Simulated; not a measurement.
# SiS (SMILES [Si-]#[S+]) at wB97X/STO-3G

Aim: the energy change on altering one bond length of SiS at wB97X/STO-3G, from 2 runs. 

The calculation is run with an electronic-structure code.

48 further runs of the same task are left out: 13 that didn't finish, 35 set aside as unsound or not needed.

## (1) The structure to begin with

SiS: 2 atoms, total charge 0, spin state singlet. SMILES: `[Si-]#[S+]`. The bond length is the measured one.

Bond lengths: Si1–S2 1.929 Å.

## (2) A single-point energy at wB97X/STO-3G

Input file input.yaml:

```yaml
crystal:
  periodic: [false, false, false]
  atoms:
    - {symbol: Si, position_ang: [0.000000, 0.000000, 0.000000]}
    - {symbol: S, position_ang: [0.000000, 0.000000, 1.929321]}
basis:
  gaussian: {orbitals: STO-3G}
hamiltonian: {xc: {name: wB97X}}
accuracy: high
```

The run is started by

```sh
dft run input.yaml --threads 1 --pin off --max-ram 2610MiB --events-out events.jsonl --progress --plain --runs-dir runs
```

Standard output:

```text
Warning: RAYON_NUM_THREADS=1 ignored (pool sized by the plan → 1); use --threads N
Functional definition: wB97X
  name "wB97X"
  parameter omega = 0.3/bohr
  parameter cx = 0.157706
  parameter cx1 = 0.726479
  parameter cx2 = 1.04760
  parameter cx3 = -5.70635
  parameter cx4 = 13.2794
  parameter css1 = -4.33879
  parameter css2 = 18.2308
  parameter css3 = -31.7430
  parameter css4 = 17.2901
  parameter cos1 = 2.37031
  parameter cos2 = -11.3995
  parameter cos3 = 6.58405
  parameter cos4 = -3.78132
  exchange = spin_sum(e_x_unif_sr(omega)*poly(b97_u_x, 1 - cx, cx1, cx2, cx3, cx4)) + cx*exact_x_sr(omega)
      + exact_x_lr(omega)
  correlation = spin_sum(e_c_pw_same_spin*poly(b97_u_same, 1, css1, css2, css3, css4))
      + integral(e_c_pw_opposite_spin*poly(b97_u_opposite, 1, cos1, cos2, cos3, cos4))
299 factors; integrals over basis functions are off by at most 1.2e-8 eV
106 factors; integrals over basis functions are off by at most 7.7e-10 eV
mean field evaluation 1: about -18496.7402 eV, gradient 2.5e1 eV
mean field evaluation 2: about -18489.3320 eV, gradient 5.8e1 eV
mean field evaluation 4: about -18500.1248 eV, gradient 7.5e-1 eV
mean field evaluation 8: about -18500.1093 eV, gradient 9.5e-4 eV
mean field evaluation 16: about -18500.1093 eV, gradient 7.3e-9 eV
mean field -18500.10930417 eV, -679.8664771037 hartree, gradient 7.1e-9 eV, S^2 0.000000; 0 other end points of the search recorded, 0 dependent functions left out
reference -18500.10930291 eV, -679.8664770576 hartree; 15, 15 occupied and 3, 3 virtual orbitals, 299 factors
Total energy: -18500.10930291 eV, -679.8664770576 hartree
```

It took 4.2 s on 1 thread of Arm Neoverse N1, shared host; peak memory 0.19 GiB.

## (3) The distorted shape at the same level

Input file job.yaml:

```yaml
crystal:
  periodic: [false, false, false]
  atoms:
    - {symbol: Si, position_ang: [0.000000, 0.000000, -0.482379]}
    - {symbol: S, position_ang: [0.000000, 0.000000, 1.929321]}
basis:
  gaussian:
    orbitals: STO-3G
hamiltonian:
  xc: {name: wB97X}
accuracy: high
```

The run is started by

```sh
dft run job.yaml --threads 1 --pin off --max-ram 2610MiB --events-out events.jsonl --progress --plain --runs-dir runs
```

Standard output:

```text
Warning: RAYON_NUM_THREADS=1 ignored (pool sized by the plan → 1); use --threads N
[... 17 set-up lines as earlier in the session ...]
      + exact_x_lr(omega)
[... 1 set-up line as earlier in the session ...]
      + integral(e_c_pw_opposite_spin*poly(b97_u_opposite, 1, cos1, cos2, cos3, cos4))
291 factors; integrals over basis functions are off by at most 9.1e-9 eV
107 factors; integrals over basis functions are off by at most 8.9e-10 eV
mean field evaluation 1: about -18486.7335 eV, gradient 3.5e1 eV
mean field evaluation 2: about -18405.3267 eV, gradient 1.1e2 eV
mean field evaluation 4: about -18495.8153 eV, gradient 1.4e1 eV
mean field evaluation 8: about -18496.6540 eV, gradient 5.9e-1 eV
mean field evaluation 16: about -18496.6265 eV, gradient 7.0e-5 eV
mean field -18496.62652848 eV, -679.7384874580 hartree, gradient 9.1e-9 eV, S^2 0.000000; 0 other end points of the search recorded, 0 dependent functions left out
reference -18496.62652718 eV, -679.7384874099 hartree; 15, 15 occupied and 3, 3 virtual orbitals, 291 factors
Total energy: -18496.62652718 eV, -679.7384874099 hartree
```

Wall time 4.2 s (1 thread of Arm Neoverse N1, shared host); peak memory 0.19 GiB.

## (4) What came out

Level: wB97X/STO-3G.

| quantity | value |
| --- | --- |
| first shape: total energy | -679.86648 Eh |
| distorted shape: total energy | -679.73849 Eh |
| energy change with the Si1–S2 bond stretched from 1.929 to 2.412 Å | 3.483 eV |

What this shows: With the Si1–S2 bond stretched from 1.929 to 2.412 Å the energy rises by 3.48 eV (336 kJ/mol). The first shape isn't relaxed at this level, so the change isn't measured from a minimum. The minimal basis adds a large error of its own.
